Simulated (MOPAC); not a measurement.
# C3H4NO (SMILES [N]=CC1CO1) at 6 levels

Aim: a comparison of 6 runs (AM1, MNDO, PM6, PM6-D3H4, PM7, RM1) of C3H4NO. 

Program for the calculation: MOPAC 23.2.5.

4 further runs of the same task are left out: 1 that didn't finish, 3 set aside as unsound or not needed.

### Step 1. The molecule

C3H4NO has 9 atoms, charge 0, and is taken as a doublet. SMILES: `[N]=CC1CO1`. Geometry: relaxed at GFN2-xTB. This is one conformer, not always the lowest.

Bond lengths: N1–C2 1.218 Å, C2–C3 1.502 Å, C3–C4 1.471 Å, C3–O5 1.389 Å, C4–O5 1.395 Å, C2–H6 1.100 Å, C3–H7 1.086 Å, C4–H8 1.084 Å, C4–H9 1.085 Å. Some angles: N1–C2–C3 126.6°, C2–C3–C4 119.0°, C2–C3–O5 118.0°, C4–C3–O5 58.3°, C3–C4–O5 57.9°, C3–O5–C4 63.8°, N1–C2–H6 122.1°, C3–C2–H6 111.2°, C2–C3–H7 114.3°, C4–C3–H7 119.5°.

### Step 2. Energy and gradient at AM1 (run 1)

Input file run.mop:

```
AM1 DOUBLET DISP BONDS 1SCF GRADIENTS THREADS=1 AUX(PRECISION=6)


N 0.229270 1 2.340440 1 -0.626120 1
C -0.304990 1 1.321400 1 -0.225260 1
C 0.112870 1 -0.088920 1 -0.528760 1
C 0.242000 1 -1.049000 1 0.578590 1
O -0.816310 1 -1.101440 1 -0.328420 1
H -1.182030 1 1.343180 1 0.438230 1
H 0.754870 1 -0.186410 1 -1.398940 1
H 0.974210 1 -1.844470 1 0.505100 1
H -0.009880 1 -0.734770 1 1.585580 1
```

The run is started by

```sh
$ mopac run.mop
```

run.out:

```text
MOPAC v23.2.5
AM1 CALCULATION RESULTS
[...]
           Empirical Formula: C3 H4 N O  =     9 atoms
      MOLECULAR POINT GROUP   :   C1
[...]
     SCF FIELD WAS ACHIEVED
[...]
                              SUM =         54.33062 KCAL/MOL = FINAL HEAT OF FORMATION
          TOTAL ENERGY            =       -962.93612 EV
          ELECTRONIC ENERGY       =      -2919.05850 EV
          CORE-CORE REPULSION     =       1956.12237 EV
          COSMO AREA              =        106.04 SQUARE ANGSTROMS
          COSMO VOLUME            =         90.26 CUBIC ANGSTROMS
          GRADIENT NORM           =        182.47734          =       60.82578 PER ATOM
          IONIZATION POTENTIAL    =         10.657345 EV
          ALPHA SOMO LUMO (EV)    =        -10.657  0.735
          BETA  SOMO LUMO (EV)    =        -11.723 -0.195
          NO. OF ALPHA ELECTRONS  =         14
          NO. OF BETA  ELECTRONS  =         13
          MOLECULAR WEIGHT        =         70.0707         POINT GROUP:  C1
[...]
                             CARTESIAN COORDINATES
   1    N        0.229270000     2.340440000    -0.626120000
   2    C       -0.304990000     1.321400000    -0.225260000
   3    C        0.112870000    -0.088920000    -0.528760000
   4    C        0.242000000    -1.049000000     0.578590000
   5    O       -0.816310000    -1.101440000    -0.328420000
   6    H       -1.182030000     1.343180000     0.438230000
   7    H        0.754870000    -0.186410000    -1.398940000
   8    H        0.974210000    -1.844470000     0.505100000
   9    H       -0.009880000    -0.734770000     1.585580000
           Empirical Formula: C3 H4 N O  =     9 atoms
      MOLECULAR POINT GROUP   :   C1
[...]
              NET ATOMIC CHARGES AND DIPOLE CONTRIBUTIONS
  ATOM NO.   TYPE          CHARGE      No. of ELECS.   s-Pop       p-Pop
    1          N          -0.060025        5.0600     1.84444     3.21558
    2          C          -0.156488        4.1565     1.24665     2.90984
    3          C          -0.034583        4.0346     1.20686     2.82772
    4          C          -0.090564        4.0906     1.22622     2.86434
    5          O          -0.218920        6.2189     1.90921     4.30971
    6          H           0.169636        0.8304     0.83036
    7          H           0.147522        0.8525     0.85248
    8          H           0.123640        0.8764     0.87636
    9          H           0.119783        0.8802     0.88022
 DIPOLE           X         Y         Z       TOTAL
 POINT-CHG.     1.042    -0.595     1.109     1.634
 HYBRID        -0.457    -0.692     0.284     0.877
 SUM            0.585    -1.287     1.393     1.985
[...]
                    (S**2)  =    0.789479
[...]
 * JOB ENDED NORMALLY *
[...]
```

It took 0.04 s on 1 thread of Arm Neoverse N1, shared host.

### Step 3. Energy and forces at MNDO (run 2)

Input file job.mop:

```
1SCF DISP DOUBLET BONDS GRADIENTS MNDO AUX(PRECISION=6) THREADS=1
C3H4NO

N 0.229270 1 2.340440 1 -0.626120 1
C -0.304990 1 1.321400 1 -0.225260 1
C 0.112870 1 -0.088920 1 -0.528760 1
C 0.242000 1 -1.049000 1 0.578590 1
O -0.816310 1 -1.101440 1 -0.328420 1
H -1.182030 1 1.343180 1 0.438230 1
H 0.754870 1 -0.186410 1 -1.398940 1
H 0.974210 1 -1.844470 1 0.505100 1
H -0.009880 1 -0.734770 1 1.585580 1
```

The run is started by

```sh
$ mopac job.mop
```

job.out:

```text
MOPAC v23.2.5
MNDO CALCULATION RESULTS
[...]
           Empirical Formula: C3 H4 N O  =     9 atoms
      MOLECULAR POINT GROUP   :   C1
[...]
     SCF FIELD WAS ACHIEVED
[...]
                              SUM =         48.84440 KCAL/MOL = FINAL HEAT OF FORMATION
          TOTAL ENERGY            =       -966.19530 EV
          ELECTRONIC ENERGY       =      -2926.93004 EV
          CORE-CORE REPULSION     =       1960.73474 EV
          COSMO AREA              =        106.04 SQUARE ANGSTROMS
          COSMO VOLUME            =         90.26 CUBIC ANGSTROMS
          GRADIENT NORM           =        190.24224          =       63.41408 PER ATOM
          IONIZATION POTENTIAL    =         10.925075 EV
          ALPHA SOMO LUMO (EV)    =        -10.925  0.729
          BETA  SOMO LUMO (EV)    =        -11.830 -0.316
          NO. OF ALPHA ELECTRONS  =         14
          NO. OF BETA  ELECTRONS  =         13
          MOLECULAR WEIGHT        =         70.0707         POINT GROUP:  C1
[...]
                             CARTESIAN COORDINATES
   1    N        0.229270000     2.340440000    -0.626120000
   2    C       -0.304990000     1.321400000    -0.225260000
   3    C        0.112870000    -0.088920000    -0.528760000
   4    C        0.242000000    -1.049000000     0.578590000
   5    O       -0.816310000    -1.101440000    -0.328420000
   6    H       -1.182030000     1.343180000     0.438230000
   7    H        0.754870000    -0.186410000    -1.398940000
   8    H        0.974210000    -1.844470000     0.505100000
   9    H       -0.009880000    -0.734770000     1.585580000
           Empirical Formula: C3 H4 N O  =     9 atoms
      MOLECULAR POINT GROUP   :   C1
[...]
              NET ATOMIC CHARGES AND DIPOLE CONTRIBUTIONS
  ATOM NO.   TYPE          CHARGE      No. of ELECS.   s-Pop       p-Pop
    1          N          -0.094752        5.0948     1.84534     3.24942
    2          C          -0.048094        4.0481     1.23012     2.81798
    3          C           0.049534        3.9505     1.19924     2.75123
    4          C           0.075018        3.9250     1.21708     2.70790
    5          O          -0.252478        6.2525     1.88178     4.37070
    6          H           0.098233        0.9018     0.90177
    7          H           0.074006        0.9260     0.92599
    8          H           0.051356        0.9486     0.94864
    9          H           0.047178        0.9528     0.95282
 DIPOLE           X         Y         Z       TOTAL
 POINT-CHG.     1.019    -0.488     1.011     1.516
 HYBRID        -0.324    -0.659     0.349     0.813
 SUM            0.695    -1.147     1.361     1.910
[...]
                    (S**2)  =    0.790541
[...]
 * JOB ENDED NORMALLY *
[...]
```

It took 0.04 s on 1 thread of Arm Neoverse N1, shared host.

Runs 3 to 5 aren't shown in full; the table further down has their settings and results.

### Step 4. Energy and gradient at RM1 (run 6)

Input file c3h4no.mop:

```
1SCF CHARGE=0 GRADIENTS UHF BONDS DISP RM1 AUX(PRECISION=6) THREADS=1
C3H4NO

N      0.229270 +1     2.340440 +1    -0.626120 +1
C     -0.304990 +1     1.321400 +1    -0.225260 +1
C      0.112870 +1    -0.088920 +1    -0.528760 +1
C      0.242000 +1    -1.049000 +1     0.578590 +1
O     -0.816310 +1    -1.101440 +1    -0.328420 +1
H     -1.182030 +1     1.343180 +1     0.438230 +1
H      0.754870 +1    -0.186410 +1    -1.398940 +1
H      0.974210 +1    -1.844470 +1     0.505100 +1
H     -0.009880 +1    -0.734770 +1     1.585580 +1
```

The run is started by

```sh
$ mopac c3h4no.mop
```

c3h4no.out:

```text
MOPAC v23.2.5
RM1 CALCULATION RESULTS
[...]
           Empirical Formula: C3 H4 N O  =     9 atoms
      MOLECULAR POINT GROUP   :   C1
[...]
     SCF FIELD WAS ACHIEVED
[...]
                              SUM =         58.92959 KCAL/MOL = FINAL HEAT OF FORMATION
          TOTAL ENERGY            =       -954.76908 EV
          ELECTRONIC ENERGY       =      -2924.59949 EV
          CORE-CORE REPULSION     =       1969.83041 EV
          COSMO AREA              =        106.04 SQUARE ANGSTROMS
          COSMO VOLUME            =         90.26 CUBIC ANGSTROMS
          GRADIENT NORM           =        156.89185          =       52.29728 PER ATOM
          IONIZATION POTENTIAL    =         10.922142 EV
          ALPHA SOMO LUMO (EV)    =        -10.922  0.642
          BETA  SOMO LUMO (EV)    =        -11.703 -0.053
          NO. OF ALPHA ELECTRONS  =         14
          NO. OF BETA  ELECTRONS  =         13
          MOLECULAR WEIGHT        =         70.0707         POINT GROUP:  C1
[...]
                             CARTESIAN COORDINATES
   1    N        0.229270000     2.340440000    -0.626120000
   2    C       -0.304990000     1.321400000    -0.225260000
   3    C        0.112870000    -0.088920000    -0.528760000
   4    C        0.242000000    -1.049000000     0.578590000
   5    O       -0.816310000    -1.101440000    -0.328420000
   6    H       -1.182030000     1.343180000     0.438230000
   7    H        0.754870000    -0.186410000    -1.398940000
   8    H        0.974210000    -1.844470000     0.505100000
   9    H       -0.009880000    -0.734770000     1.585580000
           Empirical Formula: C3 H4 N O  =     9 atoms
      MOLECULAR POINT GROUP   :   C1
[...]
              NET ATOMIC CHARGES AND DIPOLE CONTRIBUTIONS
  ATOM NO.   TYPE          CHARGE      No. of ELECS.   s-Pop       p-Pop
    1          N          -0.150747        5.1507     1.86557     3.28518
    2          C          -0.061546        4.0615     1.18705     2.87450
    3          C          -0.006004        4.0060     1.16887     2.83714
    4          C          -0.064440        4.0644     1.17288     2.89156
    5          O          -0.225358        6.2254     1.90923     4.31613
    6          H           0.157177        0.8428     0.84282
    7          H           0.135323        0.8647     0.86468
    8          H           0.109369        0.8906     0.89063
    9          H           0.106226        0.8938     0.89377
 DIPOLE           X         Y         Z       TOTAL
 POINT-CHG.     0.835    -1.017     1.208     1.786
 HYBRID        -0.400    -0.567     0.255     0.739
 SUM            0.435    -1.583     1.463     2.199
[...]
                    (S**2)  =    0.809271
[...]
 * JOB ENDED NORMALLY *
[...]
```

Run time: 0.04 s. Hardware: 1 thread of Arm Neoverse N1, shared host.

### Step 5. The series

```tsv
run	level	heat of formation (kcal/mol)	dipole moment (D)	HOMO energy (eV)	LUMO energy (eV)	wall time
1	AM1	54.33	1.98	-10.66	-0.20	0.04 s
2	MNDO	48.84	1.91	-10.93	-0.32	0.04 s
3	PM6	58.31	2.46	-10.72	-0.59	0.04 s
4	PM6-D3H4	59.39	2.46	-10.72	-0.59	0.04 s
5	PM7	51.59	2.62	-10.76	-0.67	0.04 s
6	RM1	58.93	2.20	-10.92	-0.05	0.04 s
```

### Step 6. Summary of results

```
                                        quantity          value
                             run 6: total energy   -35.08712 Eh
                            run 6: dipole moment         2.20 D
               run 6: HOMO energy (over α and β)      -10.92 eV
               run 6: LUMO energy (over α and β)       -0.05 eV
run 6: heat of formation at this unrelaxed shape  58.9 kcal/mol
                                     run 6: ⟨S²⟩          0.809
                 run 6: largest force on an atom     3.917 eV/Å
```

In words: The dipole moment (its size) runs from 1.91 D (MNDO) to 2.62 D (PM7). Force-field and semi-empirical energies have zeros of their own, so their totals don't compare. All runs together took 0.24 s, the longest 0.04 s.
